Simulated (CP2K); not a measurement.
# B3LYP/6-31G(d) (spherical functions) run of [CHO2]− (SMILES O=C[O-]), part 2 of 2

CP2K 2026.2.

### 3 The triplet at the same level

File molecule.inp:

```
&GLOBAL
    PROJECT_NAME molecule
    RUN_TYPE ENERGY
    PRINT_LEVEL MEDIUM
&END GLOBAL

&FORCE_EVAL
    METHOD QS
    &DFT
        BASIS_SET_FILE_NAME ./6_31gs.basis
        POTENTIAL_FILE_NAME POTENTIAL
        CHARGE -1
        MULTIPLICITY 3
        UKS T
        &QS
            METHOD GAPW
            EPS_DEFAULT 1.0E-10
        &END QS
        &MGRID
            CUTOFF 280
            REL_CUTOFF 50
            NGRIDS 4
        &END MGRID
        &POISSON
            PERIODIC NONE
            POISSON_SOLVER WAVELET
        &END POISSON
        &SCF
            SCF_GUESS ATOMIC
            EPS_SCF 1.0E-07
            MAX_SCF 80
            ADDED_MOS 10
            &DIAGONALIZATION
                ALGORITHM STANDARD
            &END DIAGONALIZATION
            &MIXING
                METHOD DIRECT_P_MIXING
                ALPHA 0.4
            &END MIXING
        &END SCF
        &XC
            &XC_FUNCTIONAL
                &HYB_GGA_XC_B3LYP
                &END HYB_GGA_XC_B3LYP
            &END XC_FUNCTIONAL
            &HF
                FRACTION 0.2
                &SCREENING
                    EPS_SCHWARZ 1.0E-10
                    SCREEN_ON_INITIAL_P F
                &END SCREENING
                &INTERACTION_POTENTIAL
                    POTENTIAL_TYPE COULOMB
                &END INTERACTION_POTENTIAL
                &MEMORY
                    MAX_MEMORY 1050
                &END MEMORY
            &END HF
        &END XC
        &PRINT
            &MOMENTS
                PERIODIC F
                REFERENCE COM
                MAX_MOMENT 1
            &END MOMENTS
            &MO ON
                ENERGIES T
                OCCUPATION_NUMBERS T
                NDIGITS 6
                &EACH
                    QS_SCF 0
                &END EACH
                ADD_LAST NUMERIC
            &END MO
            &LOWDIN ON
            &END LOWDIN
            &HIRSHFELD OFF
            &END HIRSHFELD
        &END PRINT
    &END DFT
    &SUBSYS
        &CELL
            ABC [angstrom] 12 12 12
            PERIODIC NONE
        &END CELL
        &COORD
            O     -1.183780     0.021190     0.418310
            C     -0.008510    -0.020630     0.007780
            O      0.790720    -0.973690    -0.058790
            H      0.401570     0.973130    -0.367300
        &END COORD
        &TOPOLOGY
            &CENTER_COORDINATES
            &END CENTER_COORDINATES
        &END TOPOLOGY
        &KIND O
            BASIS_SET 6-31Gs
            POTENTIAL ALL
            LEBEDEV_GRID 194
            RADIAL_GRID 100
        &END KIND
        &KIND C
            BASIS_SET 6-31Gs
            POTENTIAL ALL
            LEBEDEV_GRID 194
            RADIAL_GRID 100
        &END KIND
        &KIND H
            BASIS_SET 6-31Gs
            POTENTIAL ALL
            LEBEDEV_GRID 194
            RADIAL_GRID 100
        &END KIND
    &END SUBSYS
&END FORCE_EVAL
```

Run with:

```sh
$ OMP_NUM_THREADS=1 cp2k.psmp molecule.inp > molecule.out
```

The log of the run:

```text
CP2K| version string:                                       CP2K version 2026.2
 CP2K| Input file name                                              molecule.inp

 GLOBAL| Basis set file name                                      ./6_31gs.basis
 GLOBAL| Potential file name                                           POTENTIAL
 GLOBAL| Coordinate file name                                      __STD_INPUT__
 GLOBAL| Method name                                                        CP2K
 GLOBAL| Project name                                                   molecule
 GLOBAL| Run type                                                         ENERGY
 GLOBAL| FFT library                                                       FFTW3
 GLOBAL| Diagonalization library                                       ScaLAPACK
 GLOBAL| Global print level                                               MEDIUM
 GLOBAL| Total number of message passing processes                             1
 GLOBAL| Number of threads for this process                                    1
 GLOBAL| CPU model name                                                  UNKNOWN

 CELL| Volume [angstrom^3]:                                          1728.000000
 CELL| Vector a [angstrom]:      12.000     0.000     0.000   |a| =    12.000000
 CELL| Vector b [angstrom]:       0.000    12.000     0.000   |b| =    12.000000
 CELL| Vector c [angstrom]:       0.000     0.000    12.000   |c| =    12.000000
 CELL| Angle (b,c), alpha [degree]:                                    90.000000
 CELL| Angle (a,c), beta  [degree]:                                    90.000000
 CELL| Angle (a,b), gamma [degree]:                                    90.000000
 CELL| Numerically orthorhombic:                                             YES
 CELL| Periodicity                                                          NONE

 GENERATE|  Preliminary Number of Bonds generated:                             0
 GENERATE|  Achieved consistency in connectivity generation.

 DFT| Spin unrestricted (spin-polarized) Kohn-Sham calculation               UKS
 DFT| Multiplicity                                                             3
 DFT| Number of spin states                                                    2
 DFT| Charge                                                                  -1
 DFT| Self-interaction correction (SIC)                                       NO
 DFT| Cutoffs: density                                              1.000000E-10
 DFT|          gradient                                             1.000000E-10
 DFT|          tau                                                  1.000000E-10
 DFT|          cutoff_smoothing_range                               0.000000E+00
 DFT| XC density smoothing                                                  NONE
 DFT| XC derivatives                                                          PW

 FUNCTIONAL| HYB_GGA_XC_B3LYP:
 FUNCTIONAL| {scale=1.000, spin-polarized}

 QS| Method:                                                                GAPW
 QS| Density plane wave grid type                        NON-SPHERICAL FULLSPACE
 QS| Number of grid levels:                                                    4
 QS| Density cutoff [a.u.]:                                                140.0
 QS| Multi grid cutoff [a.u.]: 1) grid level                               140.0
 QS|                           2) grid level                                46.7
 QS|                           3) grid level                                15.6
 QS|                           4) grid level                                 5.2
 QS| Grid level progression factor:                                          3.0
 QS| Relative density cutoff [a.u.]:                                        25.0
 QS| Interaction thresholds: eps_pgf_orb:                                1.0E-05
 QS|                         eps_filter_matrix:                          0.0E+00
 QS|                         eps_core_charge:                            1.0E-12
 QS|                         eps_rho_gspace:                             1.0E-10
 QS|                         eps_rho_rspace:                             1.0E-10
 QS|                         eps_gvg_rspace:                             1.0E-05
 QS|                         eps_ppl:                                    1.0E-02
 QS|                         eps_ppnl:                                   1.0E-07
 QS| GAPW|      One center basis from orbital basis primitives
 QS| GAPW|                   eps_fit:                                    1.0E-04
 QS| GAPW|                   eps_iso:                                    1.0E-12
 QS| GAPW|                   eps_svd:                                    1.0E-08
 QS| GAPW|                   eps_cpc:                                    1.0E-10
 QS| GAPW|   atom-r-grid: quadrature:                                     GC_LOG
 QS| GAPW|      atom-s-grid:  max l :                                          4
 QS| GAPW|      max_l_rho0 :                                                   2

 ATOMIC KIND INFORMATION

  1. Atomic kind: O                                     Number of atoms:       2

     Orbital Basis Set                                                    6-31Gs

       Number of orbital shell sets:                                           4
       Number of orbital shells:                                               6
       Number of primitive Cartesian functions:                               11
[... 193 lines left out ...]
  Step     Update method      Time    Convergence         Total energy    Change
[... 51 lines left out ...]
    50 DIIS/Diag.  0.19E-06    2.7     0.00000053      -188.9582518714  5.56E-11
    51 DIIS/Diag.  0.41E-06    2.7     0.00000026      -188.9582518714 -3.68E-11
    52 DIIS/Diag.  0.30E-06    2.7     0.00000008      -188.9582518714 -9.95E-12

  *** SCF run converged in    52 steps ***

  Electronic density on regular grids:        -18.2692364645        5.7307635355
  Core density on regular grids:               23.0000000000        0.0000000000
  Hard and soft densities (Lebedev):          -32.5224162529      -26.7916528235
  Total Rho_soft + Rho1_hard - Rho1_soft      -23.9999998939
  Total charge density (r-space):              -0.9999998939
  Total Rho_soft + Rho0_soft (g-space):        -1.0000007457

  Overlap energy of the core charge distribution:               0.00000177151267
  Self energy of the core charge distribution:               -176.34346103365766
  Core Hamiltonian energy:                                    -19.07359742965521
  Hartree energy:                                              53.83015339739774
  Exchange-correlation energy:                                 -7.89128100184290
  Hartree-Fock Exchange energy:                                -4.45620774344841

  GAPW| Exc from hard and soft atomic rho1:                   -10.95046135204110
  GAPW| local Eh = 1 center integrals:                        -24.07339847969033

  Total energy:                                              -188.95825187142520

 MO| ALPHA EIGENVALUES AND OCCUPATION NUMBERS
 MO|
 MO|  Index      Eigenvalue [a.u.]        Eigenvalue [eV]             Occupation
 MO|      1             -18.879171            -513.728370               1.000000
 MO|      2             -18.879066            -513.725518               1.000000
 MO|      3              -9.946180            -270.649323               1.000000
[... 19 lines of this table left out ...]
 MO|     23               1.146711              31.203591               0.000000
 MO| Sum:                                                              13.000000
 MO| E(Fermi):            0.222226 a.u.          6.047074 eV
 MO| Band gap:            0.165764 a.u.          4.510678 eV

 MO| BETA EIGENVALUES AND OCCUPATION NUMBERS
 MO|
 MO|  Index      Eigenvalue [a.u.]        Eigenvalue [eV]             Occupation
 MO|      1             -18.860621            -513.223594               1.000000
 MO|      2             -18.860529            -513.221082               1.000000
 MO|      3              -9.935474            -270.357997               1.000000
[... 17 lines of this table left out ...]
 MO|     21               1.106620              30.112660               0.000000
 MO| Sum:                                                              11.000000
 MO| E(Fermi):            0.032891 a.u.          0.895010 eV
 MO| Band gap:            0.059135 a.u.          1.609157 eV

  Integrated spin density:                                          2.0000001526
  Integrated absolute spin density:                                 2.0976061308
  Ideal and single determinant S**2 :                    2.000000       2.011708

 !-----------------------------------------------------------------------------!
                     Mulliken Population Analysis

 #  Atom  Element  Kind  Atomic population (alpha,beta) Net charge  Spin moment
       1     O        1         4.567805     3.899706    -0.467511     0.668099
       2     C        2         3.328149     2.577330     0.094521     0.750818
       3     O        1         4.567560     3.900074    -0.467634     0.667487
       4     H        3         0.536486     0.622890    -0.159376    -0.086404
 # Total charge and spin       13.000000    11.000000    -1.000000     2.000000

 !-----------------------------------------------------------------------------!

 LOWDIN POPULATION ANALYSIS

 #  Atom  Element  Kind  Atomic population (alpha,beta) Net charge  Spin moment
       1     O        1         4.500370     3.806981    -0.307351     0.693389
       2     C        2         3.490761     2.829326    -0.320087     0.661435
       3     O        1         4.500270     3.807310    -0.307580     0.692961
       4     H        3         0.508598     0.556383    -0.064982    -0.047785
 # Total charge and spin       13.000000    11.000000    -1.000000     2.000000

 ELECTRIC/MAGNETIC MOMENTS
  Reference Point [Bohr]             11.45845907     10.72994340     11.52000084
  Charges
    Electronic=    -24.00000000    Core=    23.00000000    Total=    -1.00000000
  Dipoles are based on the traditional operator.
  Dipole moment [Debye]
    X=  0.8866405E-02 Y=  0.2463891E-01 Z= -0.8858310E-02  Total=      0.0276434

 ENERGY| Total FORCE_EVAL ( QS ) energy [hartree]           -188.958251871425205

 MEMORY| Estimated peak process memory [MiB]                                1037

 -------------------------------------------------------------------------------
 ----                             MULTIGRID INFO                            ----
 -------------------------------------------------------------------------------
 count for grid        1:           4242          cutoff [a.u.]          140.00
 count for grid        2:            543          cutoff [a.u.]           46.67
 count for grid        3:            126          cutoff [a.u.]           15.56
 count for grid        4:             12          cutoff [a.u.]            5.19
 total gridlevel count  :           4923

 -------------------------------------------------------------------------------
 -                                                                             -
 -                                T I M I N G                                  -
 -                                                                             -
 -------------------------------------------------------------------------------
 SUBROUTINE                       CALLS  ASD         SELF TIME        TOTAL TIME
                                MAXIMUM       AVERAGE  MAXIMUM  AVERAGE  MAXIMUM
 CP2K                                 1  1.0    0.032    0.032  145.284  145.284
 qs_energies                          1  2.0    0.000    0.000  144.753  144.753
 scf_env_do_scf                       1  3.0    0.000    0.000  144.357  144.357
 scf_env_do_scf_inner_loop           52  4.0    0.004    0.004  144.356  144.356
 qs_ks_update_qs_env                 52  5.0    0.000    0.000  129.067  129.067
 rebuild_ks_matrix                   52  6.0    0.000    0.000  129.064  129.064
 qs_ks_build_kohn_sham_matrix        52  7.0    0.008    0.008  129.064  129.064
 fft_wrap_pw1pw2                   1882 10.3    0.031    0.031   76.343   76.343
 fft_wrap_pw1pw2_140               1252 11.7    0.478    0.478   74.004   74.004
 qs_vxc_create                       52  8.0    0.001    0.001   73.545   73.545
 xc_vxc_pw_create                    52  9.0    0.979    0.979   73.544   73.544
 fft3d_s                           1883 12.3   45.954   45.954   45.966   45.966
 xc_rho_set_and_dset_create          52 10.0    0.903    0.903   42.213   42.213
 xc_pw_derive                       624 11.0    0.006    0.006   39.861   39.861
 xc_functional_eval                 468 10.1    0.003    0.003   32.658   32.658
 -------------------------------------------------------------------------------

 -------------------------------------------------------------------------------
```

Wall time 2.4 min (1 thread of Arm Neoverse V1, shared host); peak memory 1.1 GiB.

### 4 Results

The summary covers parts 1 to 2.

At B3LYP/6-31G* (spherical functions):

```
                                                      quantity          value
                                         singlet: total energy  -189.17238 Eh
                                          singlet: HOMO energy        0.33 eV
                                          singlet: LUMO energy        8.43 eV
singlet: HOMO–LUMO gap (to an unbound level, set by the basis)        8.09 eV
                                         triplet: total energy  -188.95825 Eh
                   triplet: HOMO energy (highest over α and β)        6.05 eV
                                                 triplet: ⟨S²⟩          2.012
              vertical energy of the triplet above the singlet       5.827 eV
```

In words: At this shape the triplet lies 5.83 eV (562 kJ/mol) above the singlet. For an anion a state so high probably lies above electron detachment. The HOMO (singlet) lies at positive energy, 0.33 eV; only total energies tell whether the electron is bound. The HOMO (triplet) lies at positive energy, 6.05 eV; only total energies tell whether the electron is bound.
